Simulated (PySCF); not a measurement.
# Ways to converge the SCF of Li2⁺, part 2 of 2

PySCF 2.14.0; each run moves one setting of the base script, with the edits that it forces. Earlier steps stand in the parts before.

### 5 Convergence threshold 1e-07 hartree

Run 3 changes convergence threshold: default → 1e-07 hartree.

Contents of input.py:

```python
from pyscf import gto, scf, mcscf

mol = gto.M(
    atom='Li 0 0 0; Li 0 0 2.67',
    basis='crenbl',
    ecp={'Li': 'crenbl'},
    charge=1,
    spin=1,
    symmetry=True,
    verbose=4,
)
mf = scf.ROHF(mol)
mf = mf.density_fit(auxbasis='def2-universal-jkfit')
mf.conv_tol = 1e-07
mf = mf.newton()
mf.kernel()
mc = mcscf.CASSCF(mf, 2, 1)
mc.kernel()
mc.analyze()
mf.dip_moment()
print('orbital energies (hartree):', mf.mo_energy[..., max(0, mol.nelec[1]-3):mol.nelec[0]+3].round(4))
```

Started as:

```console
$ OMP_NUM_THREADS=1 python input.py
```

The program printed:

```text
[... 42 set-up lines left out, the same as in an earlier log ...]
SCF conv_tol = 1e-07
[... 5 set-up lines left out, the same as in an earlier log ...]
SCF tol = 1e-07
[... 15 set-up lines left out, the same as in an earlier log ...]
Set conv_tol_grad to 0.000316228
[... 3 set-up lines left out, the same as in an earlier log ...]
macro= 0  E= -0.237204774992273  delta_E= -0.0255453  |g|= 0.0658637  2 KF 10 JK
macro= 1  E= -0.237320364335874  delta_E= -0.000115589  |g|= 0.00440889  1 KF 4 JK
macro= 2  E= -0.237320364337015  delta_E= -1.14053e-12  |g|= 1.58045e-05  1 KF 2 JK
Canonicalize SCF orbitals
macro X = 3  E=-0.237320364337015  |g|= 1.58045e-05  total 5 KF 20 JK
converged SCF energy = -0.237320364337015

******** <class 'pyscf.mcscf.df.DFSymAdaptedCASSCF'> ********
CAS (1e+0e, 2o), ncore = 0, nvir = 30
max_cycle_macro = 50
max_cycle_micro = 4
conv_tol = 1e-07
conv_tol_grad = None
orbital rotation max_stepsize = 0.02
orbital rotation threshold for CI restart = 0.01
augmented hessian ah_max_cycle = 30
augmented hessian ah_conv_tol = 1e-12
augmented hessian ah_linear dependence = 1e-14
augmented hessian ah_level shift = 1e-08
augmented hessian ah_start_tol = 2.5
augmented hessian ah_start_cycle = 3
augmented hessian ah_grad_trust_region = 3
kf_trust_region = 3
kf_interval = 4
ci_response_space = 4
ci_grad_trust_region = 3
with_dep4 0
natorb = False
canonicalization = True
sorting_mo_energy = False
ao2mo_level = 2
internal_rotation = False
******** <class 'pyscf.fci.direct_spin1_symm.FCISolver'> ********
max. cycles = 50
conv_tol = 1e-08
davidson only = False
linear dependence = 1e-12
level shift = 0.001
max iter space = 12
nroots = 1
pspace_size = 400
spin = None
CI wfn symmetry = None
DFCASCI/DFCASSCF: density fitting for JK matrix and 2e integral transformation
Symmetries of active orbitals: A1g A1u
Active space CI wfn symmetry = A1g
CASCI E = -0.237320364337015  S^2 = 0.7500000
Set conv_tol_grad to 0.000316228
macro iter   1 (  1 JK    1 micro), CASSCF E = -0.237320364337015  dE =  0.00000000e+00  S^2 = 0.7500000
               |grad[o]|=1.57e-05  |grad[c]|=    0  |ddm|=    0  |maxRot[o]|=    0
1-step CASSCF converged in   1 macro (  1 JK   1 micro) steps
CASSCF canonicalization
Density matrix diagonal elements [1. 0.]
CASSCF energy = -0.237320364337015
CASCI E = -0.237320364337015  E(CI) = -0.435514076292071  S^2 = 0.7500000
Natural occ [1. 0.]
Natural orbital (expansion on meta-Lowdin AOs) in CAS space
               #1        #2
0 Li 2s         -0.61718  -0.66942
0 Li 3s          0.10205  -0.03805
0 Li 4s          0.08154  -0.07613
0 Li 5s          0.07675   0.03611
0 Li 2px        -0.00000   0.00000
0 Li 2py        -0.00000  -0.00000
0 Li 2pz         0.24583  -0.18931
0 Li 3px        -0.00000  -0.00000
0 Li 3py         0.00000   0.00000
0 Li 3pz         0.15250   0.04889
0 Li 4px        -0.00000  -0.00000
0 Li 4py         0.00000  -0.00000
0 Li 4pz         0.10631   0.04919
0 Li 5px        -0.00000   0.00000
0 Li 5py        -0.00000  -0.00000
0 Li 5pz        -0.03384  -0.05178
1 Li 2s         -0.61718   0.66942
1 Li 3s          0.10205   0.03805
1 Li 4s          0.08154   0.07613
1 Li 5s          0.07675  -0.03611
1 Li 2px         0.00000  -0.00000
1 Li 2py         0.00000   0.00000
1 Li 2pz        -0.24583  -0.18931
1 Li 3px        -0.00000   0.00000
1 Li 3py        -0.00000  -0.00000
1 Li 3pz        -0.15250   0.04889
1 Li 4px        -0.00000   0.00000
1 Li 4py        -0.00000   0.00000
1 Li 4pz        -0.10631   0.04919
1 Li 5px         0.00000  -0.00000
1 Li 5py         0.00000   0.00000
1 Li 5pz         0.03384  -0.05178
<mo_coeff-mcscf|mo_coeff-hf>  1      1        1.00000000
<mo_coeff-mcscf|mo_coeff-hf>  2      2        1.00000000
<mo_coeff-mcscf|mo_coeff-hf>  3      3        1.00000000
<mo_coeff-mcscf|mo_coeff-hf>  4      4        1.00000000
<mo_coeff-mcscf|mo_coeff-hf>  5      5        1.00000000
<mo_coeff-mcscf|mo_coeff-hf>  6      6        1.00000000
<mo_coeff-mcscf|mo_coeff-hf>  7      7        1.00000000
<mo_coeff-mcscf|mo_coeff-hf>  8      8        1.00000000
<mo_coeff-mcscf|mo_coeff-hf>  9      9        1.00000000
<mo_coeff-mcscf|mo_coeff-hf>  10     10       1.00000000
<mo_coeff-mcscf|mo_coeff-hf>  11     11       1.00000000
<mo_coeff-mcscf|mo_coeff-hf>  12     12       1.00000000
<mo_coeff-mcscf|mo_coeff-hf>  13     13       1.00000000
<mo_coeff-mcscf|mo_coeff-hf>  14     14       1.00000000
<mo_coeff-mcscf|mo_coeff-hf>  15     15       1.00000000
<mo_coeff-mcscf|mo_coeff-hf>  16     16       1.00000000
<mo_coeff-mcscf|mo_coeff-hf>  17     17       1.00000000
<mo_coeff-mcscf|mo_coeff-hf>  18     18       1.00000000
<mo_coeff-mcscf|mo_coeff-hf>  19     19       1.00000000
<mo_coeff-mcscf|mo_coeff-hf>  20     20       1.00000000
<mo_coeff-mcscf|mo_coeff-hf>  21     21       1.00000000
<mo_coeff-mcscf|mo_coeff-hf>  22     22       1.00000000
<mo_coeff-mcscf|mo_coeff-hf>  23     23       1.00000000
<mo_coeff-mcscf|mo_coeff-hf>  24     24       1.00000000
<mo_coeff-mcscf|mo_coeff-hf>  25     25       1.00000000
<mo_coeff-mcscf|mo_coeff-hf>  26     26       1.00000000
<mo_coeff-mcscf|mo_coeff-hf>  27     27       1.00000000
<mo_coeff-mcscf|mo_coeff-hf>  28     28       1.00000000
<mo_coeff-mcscf|mo_coeff-hf>  29     29       1.00000000
<mo_coeff-mcscf|mo_coeff-hf>  30     30       1.00000000
<mo_coeff-mcscf|mo_coeff-hf>  31     31       1.00000000
<mo_coeff-mcscf|mo_coeff-hf>  32     32       1.00000000
** Largest CI components **
  [alpha occ-orbitals] [beta occ-orbitals]            CI coefficient
  [0]                  []                              1.000000000000
 ** Mulliken pop on meta-lowdin orthogonal AOs  **
 ** Mulliken pop  **
pop of  0 Li 2s           0.38091
pop of  0 Li 3s           0.01041
pop of  0 Li 4s           0.00665
pop of  0 Li 5s           0.00589
pop of  0 Li 2px          0.00000
pop of  0 Li 2py          0.00000
pop of  0 Li 2pz          0.06043
pop of  0 Li 3px          0.00000
pop of  0 Li 3py          0.00000
pop of  0 Li 3pz          0.02326
pop of  0 Li 4px          0.00000
pop of  0 Li 4py          0.00000
pop of  0 Li 4pz          0.01130
pop of  0 Li 5px          0.00000
pop of  0 Li 5py          0.00000
pop of  0 Li 5pz          0.00115
pop of  1 Li 2s           0.38091
pop of  1 Li 3s           0.01041
pop of  1 Li 4s           0.00665
pop of  1 Li 5s           0.00589
pop of  1 Li 2px          0.00000
pop of  1 Li 2py          0.00000
pop of  1 Li 2pz          0.06043
pop of  1 Li 3px          0.00000
pop of  1 Li 3py          0.00000
pop of  1 Li 3pz          0.02326
pop of  1 Li 4px          0.00000
pop of  1 Li 4py          0.00000
pop of  1 Li 4pz          0.01130
pop of  1 Li 5px          0.00000
pop of  1 Li 5py          0.00000
pop of  1 Li 5pz          0.00115
 ** Mulliken atomic charges  **
charge of    0Li =      0.50000
charge of    1Li =      0.50000
Mulliken spin population analysis on meta-Lowdin AOs:
 ** Mulliken pop on meta-lowdin orthogonal AOs  **
 ** Mulliken pop  **
pop of  0 Li 2s           0.38091
pop of  0 Li 3s           0.01041
pop of  0 Li 4s           0.00665
pop of  0 Li 5s           0.00589
pop of  0 Li 2px          0.00000
pop of  0 Li 2py          0.00000
pop of  0 Li 2pz          0.06043
pop of  0 Li 3px          0.00000
pop of  0 Li 3py          0.00000
pop of  0 Li 3pz          0.02326
pop of  0 Li 4px          0.00000
pop of  0 Li 4py          0.00000
pop of  0 Li 4pz          0.01130
pop of  0 Li 5px          0.00000
pop of  0 Li 5py          0.00000
pop of  0 Li 5pz          0.00115
pop of  1 Li 2s           0.38091
pop of  1 Li 3s           0.01041
pop of  1 Li 4s           0.00665
pop of  1 Li 5s           0.00589
pop of  1 Li 2px          0.00000
pop of  1 Li 2py          0.00000
pop of  1 Li 2pz          0.06043
pop of  1 Li 3px          0.00000
pop of  1 Li 3py          0.00000
pop of  1 Li 3pz          0.02326
pop of  1 Li 4px          0.00000
pop of  1 Li 4py          0.00000
pop of  1 Li 4pz          0.01130
pop of  1 Li 5px          0.00000
pop of  1 Li 5py          0.00000
pop of  1 Li 5pz          0.00115
 ** Mulliken atomic charges  **
charge of    0Li =      0.50000
charge of    1Li =      0.50000
spop of 0 Li 2s         0.38091
spop of 0 Li 3s         0.01041
spop of 0 Li 4s         0.00665
spop of 0 Li 5s         0.00589
spop of 0 Li 2px        0.00000
spop of 0 Li 2py        0.00000
spop of 0 Li 2pz        0.06043
spop of 0 Li 3px        0.00000
spop of 0 Li 3py        0.00000
spop of 0 Li 3pz        0.02326
spop of 0 Li 4px        0.00000
spop of 0 Li 4py        0.00000
spop of 0 Li 4pz        0.01130
spop of 0 Li 5px        0.00000
spop of 0 Li 5py        0.00000
spop of 0 Li 5pz        0.00115
spop of 1 Li 2s         0.38091
spop of 1 Li 3s         0.01041
spop of 1 Li 4s         0.00665
spop of 1 Li 5s         0.00589
spop of 1 Li 2px        0.00000
spop of 1 Li 2py        0.00000
spop of 1 Li 2pz        0.06043
spop of 1 Li 3px        0.00000
spop of 1 Li 3py        0.00000
spop of 1 Li 3pz        0.02326
spop of 1 Li 4px        0.00000
spop of 1 Li 4py        0.00000
spop of 1 Li 4pz        0.01130
spop of 1 Li 5px        0.00000
spop of 1 Li 5py        0.00000
spop of 1 Li 5pz        0.00115
Mulliken atomic spins:
spin of  0Li =      0.50000
spin of  1Li =      0.50000

WARN: System has nonzero charge 1; the dipole moment is origin-dependent.
Location of origin: [0. 0. 0.]

Dipole moment(X, Y, Z, Debye):  0.00000,  0.00000,  6.41228
orbital energies (hartree): [-0.2764 -0.127  -0.113  -0.113 ]
```

Wall time 1.1 s (1 thread of Intel Xeon Platinum 8375C at 2.90GHz, shared host).

This run: E(SCF) = -0.237320 Eh (no change), 3 macro-iterations, E(CAS) − E(SCF) = 0.00000 Eh.

Natural occupations of the active orbitals: 1.00, 0.00. All lie within 0.1 of a whole number.

### 6 Comparison

What follows sums up all 2 parts.

| run | E(SCF) (hartree) | from base (eV) | cycles |
| --- | --- | --- | --- |
| base | -0.237320 | 0 | 3 macro |
| initial guess 1e | -0.237320 | 0.0000 | 1 macro |
| damping 0.5 | -0.237320 | 0.0000 | 3 macro |
| convergence threshold 1e-07 hartree | -0.237320 | 0.0000 | 3 macro |

Wall time on 1 thread of Intel Xeon Platinum 8375C at 2.90GHz, shared host, start-up included: base 0.91 s; initial guess 1e 1 s; damping 0.5 1.1 s; convergence threshold 1e-07 hartree 1.1 s.

Distance from each run's final energy (log10 hartree) by cycle:

```csv
run,cycle 1,cycle 2,cycle 3,cycle 5,cycle 8,cycle 12
base,-3.9,< -11,< -11,done,done,done
damping 0.5,-3.9,< -11,< -11,done,done,done
convergence threshold 1e-07 hartree,-3.9,< -11,< -11,done,done,done
```

**Reading.** No change of the SCF energy comes from initial guess 1e or damping 0.5 or convergence threshold 1e-07 hartree. The cycles with damping 0.5 repeat those of the base digit for digit, so the setting never acted.
